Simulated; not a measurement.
A run for the program: R-BLYP/def2-TZVPPD on CH3Cl (SMILES CCl). Files ending in .json are basis or fitting sets from the Basis Set Exchange.

Input:
```yaml
crystal:
  periodic: [false, false, false]
  atoms:
    - {symbol: C, position_ang: [-0.67173637, -0.91113849, 0.84014473]}
    - {symbol: Cl, position_ang: [-0.84297385, 0.87418651, 0.79900366]}
    - {symbol: H, position_ang: [-0.58797957, -1.26875247, -0.18153443]}
    - {symbol: H, position_ang: [0.22178746, -1.15511480, 1.40631480]}
    - {symbol: H, position_ang: [-1.55089701, -1.32722810, 1.32200514]}
basis:
  gaussian:
    orbitals: def2-TZVPPD.json
hamiltonian:
  xc: {name: BLYP}
scf: {lower_state_search: off}
```

The log:

```
WARN dft: RAYON_NUM_THREADS=1 ignored (pool sized by the plan → 1); use --threads N
Functional definition: BLYP
these checks for a lower state are left out or cut short: stability, starts, cluster_reference, orbital_swaps, neighbouring_geometries, increment
integrals: 0.04 GiB planned
675 factors; their error is unknown
mean field: 0.37 GiB planned
mean field evaluation 1: about -13602.2693 eV, gradient 5.4e1 eV
mean field evaluation 2: about -13591.1655 eV, gradient 7.9e1 eV
mean field evaluation 4: about -13608.7491 eV, gradient 3.9e0 eV
mean field evaluation 8: about -13608.7563 eV, gradient 4.5e-1 eV
mean field evaluation 16: about -13608.7566 eV, gradient 5.2e-6 eV
mean field -13608.75655664 eV, -500.1125791100 hartree, gradient 5.4e-6 eV, S^2 0.000000; 0 other end points of the search recorded, 0 dependent functions left out
reference -13608.75686417 eV, -500.1125904117 hartree; 13, 13 occupied and 126, 126 virtual orbitals, 675 factors
Total energy: -13608.75686417 eV, -500.1125904117 hartree
Checks for a lower state left out: stability, starts, cluster_reference, orbital_swaps, neighbouring_geometries, increment
```

Self-consistency was reached.

Cost: roughly 0.7 core-seconds.
